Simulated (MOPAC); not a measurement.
**PM6-D3H4 run of CH4ClSi (SMILES C[SiH]Cl)**

What is the adiabatic ionisation energy of CH4ClSi at PM6-D3H4? 

Program for the calculation: MOPAC 23.2.5.

11 further runs of the same task are left out: 11 set aside as unsound or not needed.

## 1. Starting point

CH4ClSi has 7 atoms, charge 0, and is taken as a doublet. As SMILES, `C[SiH]Cl`. All atoms were displaced at random from a relaxed shape. The run starts from this shape.

Bond lengths: C1–Si2 1.860 Å, Si2–Cl3 2.041 Å, C1–H4 1.093 Å, C1–H5 1.077 Å, C1–H6 1.089 Å, Si2–H7 1.536 Å. Angles: C1–Si2–Cl3 110.6°, C1–Si2–H7 109.9°, Cl3–Si2–H7 106.6°, Si2–C1–H4 110.4°, Si2–C1–H5 110.3°, Si2–C1–H6 110.2°, H4–C1–H5 109.7°, H4–C1–H6 107.5°, H5–C1–H6 108.6°.

## 2. A structure relaxation at PM6-D3H4

The input, run.mop:

```
PM6-D3H4 EF GNORM=0.01 GRADIENTS BONDS CYCLES=300 UHF DISP DOUBLET AUX(PRECISION=9) THREADS=1
CH4ClSi
C[SiH]Cl
C -0.642021 1 0.466728 1 -0.322972 1
Si 0.982707 1 -0.412127 1 -0.102896 1
Cl 0.688884 1 -2.293371 1 0.632456 1
H -0.478778 1 1.482021 1 -0.694699 1
H -1.176917 1 0.503181 1 0.611272 1
H -1.256533 1 -0.055047 1 -1.054501 1
H 1.845007 1 0.332161 1 0.926951 1
```

On the command line:

```console
$ mopac run.mop
```

run.out:

```text
MOPAC v23.2.5
PM6-D3H4 CALCULATION RESULTS
[...]
 *  GNORM      - EXIT WHEN GRADIENT NORM DROPS BELOW 0.010
[...]
           Empirical Formula: C H4 Si Cl  =     7 atoms
      MOLECULAR POINT GROUP   :   C1
[...]
 CYCLE:     1 TIME:   0.008 TIME LEFT:  2.00D  GRAD.:    60.320 HEAT: -1.707530
[...]
 CYCLE:    65 TIME:   0.000 TIME LEFT:  2.00D  GRAD.:     0.054 HEAT: -4.964011
[...]
     SCF FIELD WAS ACHIEVED
[...]
                              SUM =         -4.96402 KCAL/MOL = FINAL HEAT OF FORMATION
          TOTAL ENERGY            =       -504.33061 EV
          ELECTRONIC ENERGY       =      -1224.81740 EV
          CORE-CORE REPULSION     =        720.48679 EV
          COSMO AREA              =        111.70 SQUARE ANGSTROMS
          COSMO VOLUME            =        100.47 CUBIC ANGSTROMS
          GRADIENT NORM           =          0.05404          =       0.02042 PER ATOM
          IONIZATION POTENTIAL    =          7.007065 EV
          ALPHA SOMO LUMO (EV)    =         -7.007 -0.677
          BETA  SOMO LUMO (EV)    =        -10.743 -0.916
          NO. OF ALPHA ELECTRONS  =         10
          NO. OF BETA  ELECTRONS  =          9
          MOLECULAR WEIGHT        =         79.5811         POINT GROUP:  C1
[...]
                             CARTESIAN COORDINATES
   1    C       -0.646228144     0.518126476    -0.346668059
   2   Si        0.907873416    -0.416837502     0.007514237
   3   Cl        0.758554884    -2.370345494     0.589468174
   4    H       -0.365317963     1.449405226    -0.908145403
   5    H       -1.176580385     0.806677206     0.593901556
   6    H       -1.339310239    -0.089564273    -0.980148977
   7    H        1.810331562     0.399756877     0.837341623
           Empirical Formula: C H4 Si Cl  =     7 atoms
      MOLECULAR POINT GROUP   :   C1
[...]
              NET ATOMIC CHARGES AND DIPOLE CONTRIBUTIONS
  ATOM NO.   TYPE          CHARGE      No. of ELECS.   s-Pop       p-Pop       d-Pop
    1          C          -0.775310        4.7753     1.08788     3.68743
    2         Si           0.344050        3.6560     1.36805     1.66754     0.62036
    3         Cl          -0.201964        7.2020     1.99333     5.20696     0.00167
    4          H           0.206471        0.7935     0.79353
    5          H           0.200370        0.7996     0.79963
    6          H           0.205416        0.7946     0.79458
    7          H           0.020967        0.9790     0.97903
 DIPOLE           X         Y         Z       TOTAL
 POINT-CHG.     0.537     1.847    -0.480     1.982
 HYBRID        -1.332     0.223     0.423     1.415
 SUM           -0.795     2.070    -0.057     2.218
[...]
                    (S**2)  =    0.752659
[...]
 * JOB ENDED NORMALLY *
[...]
```

Run time: 0.3 s. Hardware: 1 thread of Arm Neoverse V2, shared host.

The path in brief:

```tsv
step	energy from the first frame kept (eV)	largest force (eV/Å)
0	0.0000	1.2802
3	-0.1054	0.4749
6	-0.1267	0.1729
9	-0.1320	0.1071
12	-0.1367	0.0702
15	-0.1382	0.0518
18	-0.1389	0.0393
21	-0.1395	0.0302
24	-0.1398	0.0175
27	-0.1400	0.0088
30	-0.1401	0.0372
33	-0.1405	0.0326
36	-0.1410	0.0458
39	-0.1412	0.0082
42	-0.1412	0.0074
45	-0.1411	0.0346
48	-0.1412	0.0009
51	-0.1412	0.0005
54	-0.1412	0.0008
57	-0.1412	0.0041
60	-0.1412	0.0013
63	-0.1412	0.0111
64	-0.1412	0.0014
```

After the run. Bond lengths: C1–Si2 1.848 Å, Si2–Cl3 2.044 Å, C1–H4 1.123 Å, C1–H5 1.118 Å, C1–H6 1.118 Å, Si2–H7 1.473 Å. Angles: C1–Si2–Cl3 118.5°, C1–Si2–H7 110.0°, Cl3–Si2–H7 114.5°, Si2–C1–H4 107.8°, Si2–C1–H5 111.6°, Si2–C1–H6 110.8°, H4–C1–H5 109.0°, H4–C1–H6 108.8°, H5–C1–H6 108.8°.

## 3. The singlet cation: a structure relaxation at PM6-D3H4

The input, input.mop:

```
PM6-D3H4 CHARGE=1 GNORM=0.05 DISP CYCLES=300 AUX(PRECISION=6) THREADS=1


C     -0.646228 +1     0.518126 +1    -0.346668 +1
Si     0.907873 +1    -0.416838 +1     0.007514 +1
Cl     0.758555 +1    -2.370345 +1     0.589468 +1
H     -0.365318 +1     1.449405 +1    -0.908145 +1
H     -1.176580 +1     0.806677 +1     0.593902 +1
H     -1.339310 +1    -0.089564 +1    -0.980149 +1
H      1.810332 +1     0.399757 +1     0.837342 +1
```

On the command line:

```console
$ mopac input.mop
```

input.out:

```text
MOPAC v23.2.5
PM6-D3H4 CALCULATION RESULTS
[...]
 *  GNORM      - EXIT WHEN GRADIENT NORM DROPS BELOW 0.050
[...]
           Empirical Formula: C H4 Si Cl  =     7 atoms
      MOLECULAR POINT GROUP   :   C1
[...]
 CYCLE:     1 TIME:   0.008 TIME LEFT:  2.00D  GRAD.:    76.455 HEAT:  153.5720
[...]
 CYCLE:    80 TIME:   0.004 TIME LEFT:  2.00D  GRAD.:     0.041 HEAT:  144.3917
[...]
     SCF FIELD WAS ACHIEVED
[...]
                              SUM =        144.39174 KCAL/MOL = FINAL HEAT OF FORMATION
          TOTAL ENERGY            =       -497.85977 EV
          ELECTRONIC ENERGY       =      -1223.44547 EV
          CORE-CORE REPULSION     =        725.58570 EV
          COSMO AREA              =        110.24 SQUARE ANGSTROMS
          COSMO VOLUME            =         98.55 CUBIC ANGSTROMS
          GRADIENT NORM           =          0.04088          =       0.01545 PER ATOM
          IONIZATION POTENTIAL    =         16.179679 EV
          HOMO LUMO ENERGIES (EV) =        -16.180 -6.109
          NO. OF FILLED LEVELS    =          9
          MOLECULAR WEIGHT        =         79.5811         POINT GROUP:  Cs
[...]
                             CARTESIAN COORDINATES
   1    C       -0.629949839     0.500807519    -0.346954038
   2   Si        0.829648947    -0.419979689     0.126748771
   3   Cl        0.771462232    -2.332178589     0.611671103
   4    H       -0.343422537     1.578312475    -0.568584324
   5    H       -1.430981350     0.527757157     0.452546828
   6    H       -1.141537981     0.096210043    -1.272326701
   7    H        2.125247774     0.214004652     0.171205718
           Empirical Formula: C H4 Si Cl  =     7 atoms
      MOLECULAR POINT GROUP   :   Cs
[...]
              NET ATOMIC CHARGES AND DIPOLE CONTRIBUTIONS
  ATOM NO.   TYPE          CHARGE      No. of ELECS.   s-Pop       p-Pop       d-Pop
    1          C          -0.847672        4.8477     1.09691     3.75076
    2         Si           1.063963        2.9360     1.10799     1.24251     0.58554
    3         Cl           0.002800        6.9972     1.99366     5.00125     0.00229
    4          H           0.253562        0.7464     0.74644
    5          H           0.251521        0.7485     0.74848
    6          H           0.251499        0.7485     0.74850
    7          H           0.024327        0.9757     0.97567
 DIPOLE           X         Y         Z       TOTAL
 POINT-CHG.     0.985     3.677    -0.792     3.888
 HYBRID        -0.892     0.128    -0.176     0.918
 SUM            0.093     3.804    -0.968     3.927
[...]
 * JOB ENDED NORMALLY *
[...]
```

Run time: 0.28 s. Hardware: 1 thread of Arm Neoverse V2, shared host.

Steps, from the record of the run:

```tsv
step	energy from the first frame kept (eV)	largest force (eV/Å)
0	0.0000	2.2134
4	-0.3019	0.6103
8	-0.3724	0.2435
12	-0.3932	0.0867
16	-0.3967	0.0327
20	-0.3968	0.0086
24	-0.3969	0.0022
28	-0.3969	0.0044
32	-0.3969	0.0029
36	-0.3969	0.0033
40	-0.3972	0.0277
44	-0.3973	0.0079
48	-0.3976	0.0110
52	-0.3976	0.0747
56	-0.3977	0.0094
60	-0.3978	0.0412
64	-0.3979	0.0183
68	-0.3980	0.0061
72	-0.3978	0.0691
76	-0.3981	0.0075
79	-0.3981	0.0010
```

After the run. Bond lengths: C1–Si2 1.790 Å, Si2–Cl3 1.974 Å, C1–H4 1.137 Å, C1–H5 1.132 Å, C1–H6 1.132 Å, Si2–H7 1.443 Å. Angles: C1–Si2–Cl3 122.7°, C1–Si2–H7 121.0°, Cl3–Si2–H7 116.4°, Si2–C1–H4 109.5°, Si2–C1–H5 113.7°, Si2–C1–H6 113.6°, H4–C1–H5 107.1°, H4–C1–H6 107.1°, H5–C1–H6 105.4°.

## 4. Outcome

At PM6-D3H4:

```
                                                               quantity           value
                               run 1, PM6-D3H4: total energy at the end    -18.53381 Eh
                                         run 1, PM6-D3H4: dipole moment          2.22 D
                            run 1, PM6-D3H4: HOMO energy (over α and β)        -7.01 eV
                            run 1, PM6-D3H4: LUMO energy (over α and β)        -0.92 eV
                                     run 1, PM6-D3H4: dispersion energy    -1.74 kJ/mol
                                     run 1, PM6-D3H4: heat of formation   -5.0 kcal/mol
                                                  run 1, PM6-D3H4: ⟨S²⟩           0.753
                                singlet cation: total energy at the end    -18.29601 Eh
                                            singlet cation: HOMO energy       -16.18 eV
                                            singlet cation: LUMO energy        -6.11 eV
                                          singlet cation: HOMO–LUMO gap        10.07 eV
                                      singlet cation: dispersion energy    -1.58 kJ/mol
                                      singlet cation: heat of formation  144.4 kcal/mol
adiabatic ionisation energy (to the singlet cation, no zero-point term)        6.477 eV
```

In words: The adiabatic ionisation energy (to the singlet cation, no zero-point term) is 6.48 eV (149 kcal/mol). The optimisation (run 1, PM6-D3H4) took 64 steps and changed the energy by -0.141 eV. The optimisation (singlet cation) took 79 steps and changed the energy by -0.398 eV.
